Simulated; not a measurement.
The input (input.yaml):

```yaml
crystal:
  periodic: [false, false, false]
  atoms:
    - { symbol: B, position_ang: [0.0, 0.0, 0.0] }
    - { symbol: F, position_ang: [0.8785, 0.0, 1.2404] }
    - { symbol: H, position_ang: [1.3883, 0.0, 0.0683] }
    - { symbol: Cl, position_ang: [-1.6108, 0.0, -0.93] }
basis:
  gaussian: { orbitals: def2-SVP }
hamiltonian:
  xc: pbe0
  dispersion: d4
relax:
  f_tol: 0.15
  max_steps: 25
  restrain:
    - { distance: [1, 2], at: 0.92, k: 30.0 }
    - { distance: [0, 1], at: 2.52, k: 30.0 }
    - { distance: [0, 2], at: 2.39, k: 30.0 }
```

Command:

```bash
$ dft run input.yaml --threads 1 --pin off --max-ram 2048MiB --backend cpu --events-out ev --progress --plain --runs-dir out
```

Hardware: 1 thread of Arm Neoverse V1, with other jobs on the host.

Roughly how long does this run take, and how much memory?

14 s, with a peak of 0.12 GiB, for 11 ionic steps.
